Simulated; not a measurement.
Input file:

```yaml
crystal:
  periodic: [false, false, false]
  atoms:
    - {symbol: Ge, position_ang: [0.082927, 0.317021, 1.267271]}
    - {symbol: Ge, position_ang: [-0.081947, 0.325395, -1.266687]}
    - {symbol: Si, position_ang: [-0.005327, -1.713174, -0.002091]}
    - {symbol: H, position_ang: [0.077782, 1.438884, 0.016123]}
basis:
  gaussian: {orbitals: cc-pVDZ}
magnetization: {spin_polarized: false, initial_magnetization: 1}
correlation: {method: fic_mrcisd_q, electrons: outside_noble_gas, active_space: {window: {electrons: 3, orbitals: 3}, states: [{multiplicity: 3, weights: [-1, 1]}]}}
accuracy: high
scf: {lower_state_search: off}
```

```sh
$ dft run in.yaml --threads 1 --pin off --events-out ev --progress --plain --max-ram 2393MiB
```

How does this run end?

Refused. The input was made wrong on purpose (impossible set of states or weights), so the run isn't a sound calculation of what was asked.
```
Error: set 0 asks for 2 states and needs as many positive weights; it has [-1.0, 1.0]
```

Cost: the run behind this (4 atoms in its input) lasted 0.06 s of wall time on one thread of Intel Xeon at 2.5 GHz. The host was shared, and the program was a development build.
